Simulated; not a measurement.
# How the smallest direct gap on the k points sampled of rock-salt SrO moves with the method

No measured value is used here.

```
level (code)             value (eV)
--------------------  -------------
LDA+SOC         (withheld)
BLYP                  3.54
PBE+SOC         (withheld)
RPBE                  3.52
r²SCAN+SOC            3.84
PBE0                  5.63
r²SCAN0               5.95
G0W0@HSE06   6.18 ± 0.0004
G0W0@r²SCAN     (withheld)
```

Some entries are withheld; supply them.


- LDA+SOC, value (eV): 3.21
- PBE+SOC, value (eV): 3.37
- G0W0@r²SCAN, value (eV): 5.68 ± 0.0002

Computed values are for a static lattice. Spin–orbit coupling is included only where a level's name says +SOC; with heavier elements it mostly lowers gaps and can invert bands.  A ± on a GW value covers only the spread of the fit to the complete basis and the last step in k mesh; it is no measure of the value's accuracy, which is much poorer. G0W0@HSE06: GW on a hybrid start was not checked against another program. Values are at the measured cell. Cutoffs and k meshes differ between the levels. The program's density-functional and Hartree–Fock values are scalar-relativistic unless marked +SOC, with PAW data made under PBE.
